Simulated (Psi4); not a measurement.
# UB3LYP/6-31G(d) (Cartesian functions) run of AlNH3S (SMILES [NH2][Al][SH])

Aim: the energy change on altering one bond length of AlNH3S at UB3LYP/6-31G* (Cartesian functions), from 2 runs. 

Program for the calculation: Psi4 1.11.

**1. Starting point**

AlNH3S has 6 atoms, charge 0, and is taken as a doublet. As SMILES, `[NH2][Al][SH]`. The shape is that of a PBE0-D4/def2-TZVP optimisation. This is one conformer, not always the lowest.

Bond lengths: N1–Al2 1.770 Å, Al2–S3 2.208 Å, N1–H4 1.009 Å, N1–H5 1.007 Å, S3–H6 1.343 Å. Angles: N1–Al2–S3 115.8°, Al2–N1–H4 125.1°, Al2–N1–H5 124.5°, Al2–S3–H6 93.4°, H4–N1–H5 110.4°.

**2. A single-point energy at UB3LYP/6-31G(d) (Cartesian functions)**

Contents of calc.py:

```python
import psi4

psi4.set_memory('1600 MB')
psi4.set_num_threads(1)
psi4.set_output_file('alh3ns.out', False)

geom = psi4.geometry("""
0 2
N     -0.909500     0.196700    -0.977100
Al     0.142900    -0.793800     0.045400
S      1.372100     0.308200     1.511800
H     -0.980700     1.201900    -0.933300
H     -1.523300    -0.168400    -1.686700
H      1.940700    -0.808600     1.993700
symmetry c1
no_reorient
no_com
""")

options = {'reference': 'uks', 'puream': False, 'e_convergence': 1e-09, 'd_convergence': 1e-08, 'scf_type': 'pk', 'dft_radial_points': 99, 'dft_spherical_points': 590, 'maxiter': 200}
psi4.set_options(options)

e, wfn = psi4.energy('b3lyp/6-31G*', return_wfn=True)
psi4.oeprop(wfn, 'MAYER_INDICES', 'LOWDIN_CHARGES', 'QUADRUPOLE', title='B3LYP')
print(f'total energy {e:.8f} hartree = {e * 27.211386:.5f} eV')
```

The run is started by

```bash
$ python calc.py
```

alh3ns.out (excerpt; [...] marks lines left out):

```text
[...]
  Running in c1 symmetry.
[...]
  Nuclear repulsion =  122.153683006682357
[...]
  Multiplicity = 2
[...]
  Nalpha       = 20
  Nbeta        = 19
[...]
    Number of basis functions: 59
[...]
   @UKS iter   1:  -696.85036765167752   -1.20546e-01   1.49204e-02 ADIIS/DIIS
[...]
   @UKS iter  14:  -697.21392822813823   -2.27374e-13   4.63038e-09 DIIS
[...]
   @S^2 Observed:                7.518124324E-01
[...]
    Orbital Energies [Eh]
    ---------------------
    Alpha Occupied:
       1A    -88.860093     2A    -56.057600     3A    -14.312438
       4A     -7.926174     5A     -5.889987     6A     -5.887064
       7A     -5.882264     8A     -4.145250     9A     -2.699282
      10A     -2.698818    11A     -2.695289    12A     -0.830684
      13A     -0.717531    14A     -0.483742    15A     -0.442282
      16A     -0.395997    17A     -0.329427    18A     -0.273937
      19A     -0.248939    20A     -0.202493
    Alpha Virtual:
      21A     -0.022679    22A      0.021359    23A      0.023109
      24A      0.054572    25A      0.126373    26A      0.151125
[...]
  @UKS Final Energy:  -697.21392822813823
   => Energetics <=
    Nuclear Repulsion Energy =            122.1536830066823569
    One-Electron Energy =               -1206.9068085533103840
    Two-Electron Energy =                 429.8059627975907802
    DFT Exchange-Correlation Energy =     -42.2667654791009682
    Empirical Dispersion Energy =           0.0000000000000000
    VV10 Nonlocal Energy =                  0.0000000000000000
    Total Energy =                       -697.2139282281382293
[...]
 Multipole Moments:
 ------------------------------------------------------------------------------------
     Multipole            Electronic (a.u.)      Nuclear  (a.u.)        Total (a.u.)
 ------------------------------------------------------------------------------------
 L = 1.  Multiply by 2.5417464519 to convert [e a0] to [Debye]
 Dipole X            :        -32.3377093           31.9014116           -0.4362977
 Dipole Y            :          6.8117819           -7.1552590           -0.3434771
 Dipole Z            :        -33.2315378           32.7168284           -0.5147094
 Magnitude           :                                                    0.7571380
 L = 2.  Multiply by 1.3450342976 to convert [e a0^2] to [Debye ang]
 Quadrupole XX       :       -178.5042462          154.3659320          -24.1383142
 Quadrupole XY       :         -7.6083248            5.5270695           -2.0812554
[...]
```

Standard output:

```text
total energy -697.21392823 hartree = -18972.15733 eV
```

Run time: 12 s. Hardware: 1 thread of Intel Xeon 6975P-C (Granite Rapids), shared host; peak memory 0.71 GiB.

**3. The distorted shape**

Contents of alh3ns.py:

```python
import psi4

psi4.set_memory(1600000000)
psi4.set_num_threads(1)
psi4.set_output_file('psi4.out', False)

mol = psi4.geometry("""
0 2
N     -4.10523536     2.61786784    -4.16517559
Al     0.27004186    -1.50006460     0.08579357
S      2.59289322     0.58241359     2.85688796
H     -4.23978386     4.51742054    -4.08240558
H     -5.26514926     1.92792883    -5.50612524
H      3.66739149    -1.52803254     3.76754697
units bohr
symmetry c1
""")

psi4.set_options({
    'basis': '6-31G*',
    'reference': 'uks',
    'puream': False,
    'e_convergence': 1e-09,
    'd_convergence': 1e-08,
    'scf_type': 'pk',
    'dft_radial_points': 99,
    'dft_spherical_points': 590,
    'maxiter': 200,
})

energy_value, wavefunction = psi4.energy('b3lyp', return_wfn=True)
psi4.oeprop(wavefunction, 'MAYER_INDICES', 'DIPOLE', 'LOWDIN_CHARGES')
print(f'b3lyp energy: {energy_value:.10f} Eh')
```

The run is started by

```bash
$ python alh3ns.py
```

psi4.out (excerpt; [...] marks lines left out):

```text
[...]
  Running in c1 symmetry.
[...]
  Nuclear repulsion =   96.758856053243363
[...]
  Multiplicity = 2
[...]
  Nalpha       = 20
  Nbeta        = 19
[...]
    Number of basis functions: 59
[...]
   @UKS iter   1:  -696.47644368515148   -1.00105e-01   1.63621e-02 ADIIS/DIIS
[...]
   @UKS iter  16:  -697.11654232504793   -6.48015e-12   7.81813e-09 DIIS
[...]
   @S^2 Observed:                7.530063913E-01
[...]
    Orbital Energies [Eh]
    ---------------------
    Alpha Occupied:
       1A    -88.845760     2A    -56.054688     3A    -14.367859
       4A     -7.913406     5A     -5.877725     6A     -5.871771
       7A     -5.870550     8A     -4.138176     9A     -2.692111
      10A     -2.691052    11A     -2.687318    12A     -0.867351
      13A     -0.708926    14A     -0.501539    15A     -0.407481
      16A     -0.338217    17A     -0.322451    18A     -0.321173
      19A     -0.256238    20A     -0.209864
    Alpha Virtual:
      21A     -0.052001    22A     -0.043216    23A      0.020440
      24A      0.056990    25A      0.073708    26A      0.151237
[...]
  @UKS Final Energy:  -697.11654232504793
   => Energetics <=
    Nuclear Repulsion Energy =             96.7588560532433632
    One-Electron Energy =               -1156.2247542656277801
    Two-Electron Energy =                 404.5151846332079231
    DFT Exchange-Correlation Energy =     -42.1658287458712380
    Empirical Dispersion Energy =           0.0000000000000000
    VV10 Nonlocal Energy =                  0.0000000000000000
    Total Energy =                       -697.1165423250477033
[...]
 Multipole Moments:
 ------------------------------------------------------------------------------------
     Multipole            Electronic (a.u.)      Nuclear  (a.u.)        Total (a.u.)
 ------------------------------------------------------------------------------------
 L = 1.  Multiply by 2.5417464519 to convert [e a0] to [Debye]
 Dipole X            :          2.5977815           -3.3423928           -0.7446113
 Dipole Y            :         -2.7996258            2.9170543            0.1174285
 Dipole Z            :          2.4814741           -3.2751536           -0.7936795
 Magnitude           :                                                    1.0946061
[...]
```

Standard output:

```text
b3lyp energy: -697.1165423250 Eh
```

Run time: 12 s. Hardware: 1 thread of Intel Xeon 6975P-C (Granite Rapids), shared host; peak memory 0.64 GiB.

**4. Outcome**

At UB3LYP/6-31G* (Cartesian functions):

| quantity | value |
| --- | --- |
| first shape: total energy | -697.21393 Eh |
| first shape: dipole moment | 1.92 D |
| first shape: HOMO energy (highest over α and β) | -5.51 eV |
| first shape: LUMO energy (lowest over α and β) | -2.77 eV |
| first shape: ⟨S²⟩ | 0.752 |
| distorted shape: total energy | -697.11654 Eh |
| distorted shape: dipole moment | 2.78 D |
| distorted shape: HOMO energy (highest over α and β) | -5.70 eV |
| distorted shape: LUMO energy (lowest over α and β) | -2.99 eV |
| distorted shape: ⟨S²⟩ | 0.753 |
| energy change with the N1–Al2 bond stretched from 1.770 to 3.895 Å | 2.650 eV |

With the N1–Al2 bond stretched from 1.770 to 3.895 Å the energy rises by 2.65 eV (256 kJ/mol). The first shape isn't relaxed at this level, so the change isn't measured from a minimum.
